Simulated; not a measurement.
The O3–H5 bond of CH2O2 (SMILES O=CO) is stretched (multiplicity 1, the rest rigid).
Geometry at rest (charge 0, multiplicity 1):
```xyz
5

O     -0.6135     0.9760     0.1578
C     -0.3736    -0.1900     0.0351
O      0.8480    -0.7119    -0.1686
H     -1.1167    -0.9967     0.0714
H      1.4829     0.0235    -0.1960
```

Cores are frozen in the correlated methods.

Run with an electronic-structure code (Gaussian basis) for Hartree–Fock, density functionals and correlated methods.

FIC-MRCISD+Q on CASSCF(4,3)/cc-pVTZ, total energies (hartree):

```json
[
 {"R (Å)": "0.972", "CASSCF": "-188.862403", "MRCISD": "-189.413435", "weight c² of the reference": "0.89148"},
 {"R (Å)": "1.701", "CASSCF": "-188.742616", "MRCISD": "-189.283602", "weight c² of the reference": "0.88967"},
 {"R (Å)": "3.110", "CASSCF": "-188.696888", "MRCISD": "-189.226297", "weight c² of the reference": "0.89174"}
]
```

Q: Add the Davidson correction (E_MRCISD − E_CASSCF)(1 − c²)/c² and give the energies above the first point at the three levels.

A: 
Corrections (hartree): -0.067076, -0.067089, -0.064272. Above the first point (kcal/mol):
- R = 1.701 Å: CASSCF 75.2, MRCISD 81.5, with the correction 81.5
- R = 3.110 Å: CASSCF 103.9, MRCISD 117.4, with the correction 119.2

Doubts at one or more of the structures used: active orbitals that take no part (FIC-MRCISD+Q on CASSCF(4,3)/cc-pVTZ).

The program is a quantum-chemistry and plane-wave code.
